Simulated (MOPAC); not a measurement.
One group Y is varied and pulled off as a radical: adamantane-like cage (HGe)3(YGe)O6. Gas-phase values, no solvent. Each species was relaxed from one start; no search for lower structures was made at this level. Strings in code marks are SMILES.

Quantity: electronic energy of homolysis of the metal–ligand bond (relaxed doublet parts, no counterpoise, zero-point or spin–orbit term), in kcal/mol. Semi-empirical values (MOPAC) are differences of heats of formation.

Fragment left after the loss: adamantane-like cage (HGe)3(Ge)O6, radical (neutral, multiplicity 2). Bound species: n-butyl: adamantane-like cage (HGe)3(n-butylGe)O6 (neutral, multiplicity 1), with this geometry (Å):

```xyz
26

Ge     0.0317    -0.6675    -0.5320
Ge    -0.0675    -2.6567    -2.8256
Ge    -2.1890    -0.5098    -2.6043
Ge    -2.1392    -2.7958    -0.6236
O      0.9114    -1.6735    -1.7158
O     -1.0795     0.3375    -1.5081
O     -1.0328    -1.8038     0.3476
O     -3.1026    -1.6496    -1.5867
O     -1.1128    -3.6615    -1.7929
O     -1.1598    -1.5185    -3.6501
H      0.7686    -3.4759    -3.7919
H     -3.0875     0.4270    -3.3913
H     -2.9972    -3.7301     0.2102
C      1.1374     0.3708     0.6386
C      0.3063     1.1592     1.6500
C      1.1441     1.9695     2.6363
C      1.9711     3.0761     2.0000
H      1.8275    -0.3282     1.1387
H      1.7469     1.0271    -0.0019
H     -0.3799     1.8350     1.1106
H     -0.3361     0.4605     2.2106
H      0.4647     2.4083     3.3861
H      1.8057     1.2842     3.1957
H      2.5096     3.6596     2.7617
H      2.7261     2.6805     1.3027
H      1.3331     3.7751     1.4352
```

Question: What is the computed electronic energy of homolysis of the metal–ligand bond (relaxed doublet parts, no counterpoise, zero-point or spin–orbit term) (AM1 // PBE0-D3(BJ)/def2-SVP (MOPAC))?

Answer: 40.7 kcal/mol.
